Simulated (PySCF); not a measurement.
Gas-phase reaction: CH₃CCl₃ + CHF₃ = 2 HCl + C₂H₂ (acetylene) + CClF₃

Computed with PySCF and rigid-rotor harmonic-oscillator thermochemistry at 1 bar. † marks an energy on the PBE0/def2-TZVP geometry and frequencies. CCSD(T) freezes the core. All species are closed-shell singlets. CCSD(T) isn't extrapolated to the basis-set limit; its ΔH°(298 K) is 169.3 kJ in def2-SVP and 168.6 kJ in def2-TZVPP. The harmonic model lacks anharmonicity and excited electronic states, which grow with temperature; levels with a mode under 35 cm⁻¹ are left out. Internal rotation in CH₃CCl₃ is treated as a harmonic vibration of one conformer, which makes the entropy rough.

ΔH° and ΔS° at 298 K: BLYP/def2-TZVP† 133 kJ, 280 J/K; CCSD(T)/def2-SVP† 169 kJ, 280 J/K; CCSD(T)/def2-TZVPP† 169 kJ, 280 J/K; HF/def2-TZVP† 130 kJ, 280 J/K.

Task: With the heat capacities included, give log10 K (1 bar) at 500, 800, 1200, 1600, 2500 K from BLYP/def2-TZVP†, CCSD(T)/def2-SVP†, CCSD(T)/def2-TZVPP†, HF/def2-TZVP†.

Result: 
| T (K) | BLYP/def2-TZVP† | CCSD(T)/def2-SVP† | CCSD(T)/def2-TZVPP† | HF/def2-TZVP† |
|---|---|---|---|---|
| 500 | 0.8 | -2.9 | -2.8 | 1.2 |
| 800 | 6.2 | 3.9 | 3.9 | 6.4 |
| 1200 | 9.2 | 7.6 | 7.7 | 9.3 |
| 1600 | 10.6 | 9.5 | 9.5 | 10.7 |
| 2500 | 12.0 | 11.3 | 11.3 | 12.1 |
